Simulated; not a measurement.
An input meant for CH5MgN⁻, that is MgMe(NH2) with one electron more (charge -1, doublet).

```yaml
crystal:
  periodic: [true, true, true]
  atoms:
    - {symbol: Mg, position_ang: [-0.001815, 0.003023, -0.331979]}
    - {symbol: C, position_ang: [0.000597, -0.006532, 1.753333]}
    - {symbol: H, position_ang: [0.053463, 1.006219, 2.162140]}
    - {symbol: H, position_ang: [0.853636, -0.563379, 2.151219]}
    - {symbol: H, position_ang: [-0.904274, -0.472348, 2.153742]}
    - {symbol: N, position_ang: [-0.001112, 0.009141, -2.227919]}
    - {symbol: H, position_ang: [0.811302, 0.000404, -2.829175]}
    - {symbol: H, position_ang: [-0.811798, 0.023462, -2.831360]}
basis:
  gaussian: {orbitals: STO-3G}
total_charge: -1
magnetization: {spin_polarized: true, initial_magnetization: 1}
hamiltonian: {xc: {name: BLYP}, dispersion: d3bjatm}
scf: {lower_state_search: off}
```

```sh
$ dft run in.yaml --threads 4 --pin off --events-out ev --progress --plain --max-ram 3916MiB
```

Q: Predict how the program answers.

A: The input was rejected before any iteration. The species is marked periodic without a cell.
```
Error: YAML parse error: error: line 2 column 3: crystal: missing field `lattice` (a structure is typed as `lattice` and `atoms`, a molecule's as `atoms` in Å alone, or read from a run's directory, `checkpoint`)
 --> <input>:2:3
  |
1 | crystal:
2 |   periodic: [true, true, true]
  |   ^ crystal: missing field `lattice` (a structure is typed as `lattice` and `atoms`, a molecule's as `atoms` in Å alone, or read from a run's directory, `checkpoint`)
3 |   atoms:
4 |     - {symbol: Mg, position_ang: [-0.001815, 0.003023, -0.331979]}
  |
```

The run behind this (8 atoms in its input) lasted 0.05 s of wall time on 4 threads of Arm Neoverse V2. The host was shared, so the time is rough. The program was a development build.
